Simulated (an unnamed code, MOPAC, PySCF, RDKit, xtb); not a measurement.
Complex: NH3 (SMILES N) (first 4 atoms) with C2H4 (SMILES C=C); geometry from B3LYP-D3(BJ)/def2-TZVP, rigid monomers moved along the line of their centres of mass till N1···H10 is 2.26 Å.
(charge 0, multiplicity 1):
```tsv
atom	x (Å)	y (Å)	z (Å)
N	0.1230	-0.0871	-0.1661
H	0.3289	0.7078	-0.7604
H	0.7236	-0.8490	-0.4598
H	-0.8335	-0.3655	-0.3544
C	-0.4258	-0.3196	3.8903
C	0.3684	0.4138	3.1228
H	-1.1167	-1.0389	3.4656
H	-0.4215	-0.2350	4.9708
H	1.0567	1.1309	3.5567
H	0.3615	0.3255	2.0416
```

| level | interaction energy (kJ/mol) | minus MP2/CBS(aug-cc-pVDZ, aug-cc-pVTZ) + ΔCCSD(T)/aug-cc-pVDZ | cost |
|---|---|---|---|
| MMFF94 | 9.0 | 11.6 | - |
| UFF | 12.0 | 14.6 | - |
| GFN-FF | -5.1 | -2.5 | - |
| AM1 | 4.3 | 6.8 | - |
| PM3 | 1.3 | 3.9 | - |
| PM6 | -1.9 | 0.7 | - |
| PM7 | -4.3 | -1.8 | - |
| GFN1-xTB | -8.4 | -5.8 | - |
| GFN2-xTB | -6.1 | -3.6 | - |
| HF/STO-3G (no counterpoise) | -4.7 | -2.1 | - |
| HF/3-21G (no counterpoise) | -13.1 | -10.5 | - |
| HF/6-31G* (no counterpoise) | -0.5 | 2.1 | - |
| HF/aug-cc-pVDZ | 4.4 | 7.0 | - |
| PBE/def2-TZVPPD | -2.2 | 0.4 | ×1 |
| PBE-D3(BJ)/def2-TZVPPD | -4.8 | -2.3 | ×1 |
| PBE-D4/def2-TZVPPD | -4.8 | -2.3 | ×1 |
| BP86/6-31G* (no counterpoise) | -5.7 | -3.1 | - |
| r2SCAN/def2-TZVPPD | -1.0 | 1.6 | ×2 |
| r2SCAN-D3(BJ)/def2-TZVPPD | -2.2 | 0.4 | ×2 |
| r2SCAN-D4/def2-TZVPPD | -2.1 | 0.5 | ×2 |
| B3LYP/3-21G (no counterpoise) | -21.9 | -19.4 | - |
| B3LYP/6-31G* (no counterpoise) | -6.2 | -3.6 | - |
| B3LYP/6-311+G** (no counterpoise) | -2.7 | -0.1 | - |
| B3LYP/def2-TZVPPD | 0.8 | 3.3 | ×1 |
| B3LYP-D3(BJ)/def2-TZVPPD | -3.2 | -0.6 | ×1 |
| B3LYP-D4/def2-TZVPPD | -3.1 | -0.5 | ×1 |
| PBE0/def2-TZVPPD | -2.1 | 0.5 | ×1 |
| PBE0-D3(BJ)/def2-TZVPPD | -4.6 | -2.0 | ×1 |
| PBE0-D4/def2-TZVPPD | -4.5 | -1.9 | ×1 |
| M06-2X/6-31G* (no counterpoise) | -8.1 | -5.5 | - |
| wB97X-V/def2-TZVPPD | -2.4 | 0.2 | ×3 |
| MP2/6-31G* | -0.9 | 1.7 | - |
| MP2/aug-cc-pVDZ | -0.8 | 1.8 | - |
| MP2/aug-cc-pVTZ | -2.2 | 0.4 | ×1 |
| MP2/CBS(aug-cc-pVDZ, aug-cc-pVTZ) | -2.8 | -0.2 | - |
| SCS-MP2/aug-cc-pVDZ | 1.3 | 3.8 | - |
| SCS-MP2/aug-cc-pVTZ | -0.1 | 2.5 | - |
| CCSD/aug-cc-pVDZ | 0.4 | 3.0 | - |
| CCSD(T)/aug-cc-pVDZ | -0.6 | 2.0 | ×7 |
| MP2/CBS(aug-cc-pVDZ, aug-cc-pVTZ) + ΔCCSD(T)/aug-cc-pVDZ | -2.6 | 0.0 | ×9 |

 The comparison column counts from a level with limits of its own.

The rows run from -21.9 (B3LYP/3-21G (no counterpoise)) to 12.0 kJ/mol (UFF). In aug-cc-pVDZ the value moves HF 4.4, MP2 -0.8, CCSD 0.4, CCSD(T) -0.6, a shift of -5.0 from HF to CCSD(T). From aug-cc-pVDZ to aug-cc-pVTZ MP2 changes by -1.4. The dispersion term adds -2.7 in PBE-D3(BJ), -2.7 in PBE-D4, -1.2 in r2SCAN-D3(BJ). The 5 functionals in def2-TZVPPD without D3 or D4 span 3.2, from wB97X-V to B3LYP.

Interaction energies are E(AB) − E(A) − E(B) at the monomers' geometry in the complex; basis-set methods are counterpoise corrected. Rows marked so take none. RDKit's UFF carries no charges.

Correlated levels freeze the cores. CBS: X⁻³ extrapolation of the correlation energy, Hartree–Fock from the larger set. Rows in 3-21G, 6-311+G**, 6-31G*, STO-3G carry no dispersion term and start afresh at each structure (6-31G* with six Cartesian d functions). MP2/6-31G* freezes PySCF's default core. The state that AM1, PM3, PM6, PM7 reach isn't checked; PM7 holds dispersion and hydrogen-bond terms.

The values were computed with the unnamed code (Gaussian orbitals); MOPAC for AM1, PM3, PM6, PM7 (differences of heats of formation); PySCF for 3-21G rows, 6-311+G** rows, 6-31G* rows, STO-3G rows, the dispersion terms; RDKit for the force fields; xtb for the GFN methods.

Costs are rough ratios of core time to PBE/def2-TZVPPD (about 4 s over the structures, on one shared machine); a dash marks a level with no comparable run of its own.

The unnamed code is a program for electronic structure.
